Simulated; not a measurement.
Job for the program: U-CCSD(T)/cc-pV(T+d)Z on ClHO (SMILES OCl), a point of a bond scan (R = 3.403 Å). Files ending in .json are basis or fitting sets from the Basis Set Exchange.

Input:
```yaml
crystal:
  periodic: [false, false, false]
  atoms:
    - {symbol: O, position_ang: [-1.01727942, 0.43040476, 0.00000000]}
    - {symbol: Cl, position_ang: [2.15866294, -0.79202726, 0.00000000]}
    - {symbol: H, position_ang: [-1.56352451, -0.36944682, 0.00000000]}
basis:
  gaussian:
    orbitals: cc-pV_T+d_Z.json
correlation: {method: ccsd_t, electrons: outside_noble_gas}
scf: {omitted_lower_state_checks: [cluster_reference]}
magnetization: {spin_polarized: true, initial_magnetization: 0}
```

Output:

```
WARN dft: RAYON_NUM_THREADS=1 ignored (pool sized by the plan → 1); use --threads N
Functional definition: HF
these checks for a lower state are left out or cut short: cluster_reference
integrals: 0.10 GiB planned
496 factors; integrals over basis functions are off by at most 7.1e-4 eV
mean field: 0.15 GiB planned
mean field evaluation 1: about -14542.2674 eV, gradient 3.5e1 eV
mean field evaluation 2: about -14542.2681 eV, gradient 3.5e1 eV
mean field evaluation 4: about -14548.9278 eV, gradient 1.4e1 eV
mean field evaluation 8: about -14549.7357 eV, gradient 5.3e-2 eV
mean field evaluation 16: about -14549.7338 eV, gradient 5.2e-3 eV
mean field evaluation 32: about -14555.5239 eV, gradient 4.4e-2 eV
mean field evaluation 64: about -14555.5405 eV, gradient 1.3e-7 eV
mean field evaluation 96: about -14555.5238 eV, gradient 1.7e-2 eV
mean field evaluation 128: about -14555.4667 eV, gradient 7.5e-1 eV
mean field evaluation 160: about -14555.5077 eV, gradient 1.1e-1 eV
mean field evaluation 192: about -14555.5367 eV, gradient 4.6e-2 eV
mean field evaluation 224: about -14555.5344 eV, gradient 8.1e-1 eV
mean field evaluation 256: about -14555.5239 eV, gradient 6.2e-6 eV
mean field evaluation 288: about -14555.4919 eV, gradient 2.7e-6 eV
mean field evaluation 320: about -14555.4859 eV, gradient 1.0e-1 eV
mean field evaluation 352: about -14549.7338 eV, gradient 4.4e-2 eV
mean field evaluation 384: about -14555.5239 eV, gradient 4.9e-4 eV
mean field -14555.54049169 eV, -534.9062469699 hartree, gradient 3.4e-9 eV, S^2 1.015755; 21 other end points of the search recorded, 0 dependent functions left out
6 core orbitals not correlated
reference -14555.54049169 eV, -534.9062469699 hartree; 7, 7 occupied and 70, 70 virtual orbitals, 496 factors
second order -9.76490719 eV of doubles, -0.00000000 eV of singles
coupled cluster: 0.28 GiB planned
cycle   1  -10.50481019 eV  change   -7.4e-1 eV  update   5.2e-2
cycle   2  -10.75604375 eV  change   -2.5e-1 eV  update   1.7e-2
cycle   3  -10.77797431 eV  change   -2.2e-2 eV  update   5.9e-3
cycle   4  -10.77809936 eV  change   -1.3e-4 eV  update   2.2e-3
cycle   5  -10.77845385 eV  change   -3.5e-4 eV  update   1.2e-3
cycle   6  -10.77878299 eV  change   -3.3e-4 eV  update   5.6e-4
cycle   7  -10.77885615 eV  change   -7.3e-5 eV  update   2.3e-4
cycle   8  -10.77890174 eV  change   -4.6e-5 eV  update   1.2e-4
cycle   9  -10.77887682 eV  change    2.5e-5 eV  update   9.4e-5
cycle  10  -10.77884937 eV  change    2.7e-5 eV  update   8.1e-5
cycle  11  -10.77887453 eV  change   -2.5e-5 eV  update   7.2e-5
cycle  12  -10.77887459 eV  change   -5.8e-8 eV  update   6.6e-5
cycle  13  -10.77888149 eV  change   -6.9e-6 eV  update   6.3e-5
cycle  14  -10.77888376 eV  change   -2.3e-6 eV  update   6.1e-5
cycle  15  -10.77887337 eV  change    1.0e-5 eV  update   5.9e-5
cycle  16  -10.77887821 eV  change   -4.8e-6 eV  update   5.3e-5
cycle  17  -10.77888973 eV  change   -1.2e-5 eV  update   4.6e-5
cycle  18  -10.77888121 eV  change    8.5e-6 eV  update   3.8e-5
cycle  19  -10.77888150 eV  change   -2.8e-7 eV  update   2.8e-5
cycle  20  -10.77888125 eV  change    2.5e-7 eV  update   1.8e-5
cycle  21  -10.77888377 eV  change   -2.5e-6 eV  update   1.1e-5
coupled cluster: 0.28 GiB planned
perturbative correction -0.29892424 eV, -0.0109852633 hartree
Total energy: -14566.61829970 eV, -535.3133489055 hartree
Checks for a lower state left out: cluster_reference
```

The run converged. Its determinant has ⟨S²⟩ = 1.02, a mixture of spin states.

Cost: very roughly 9 core-seconds.
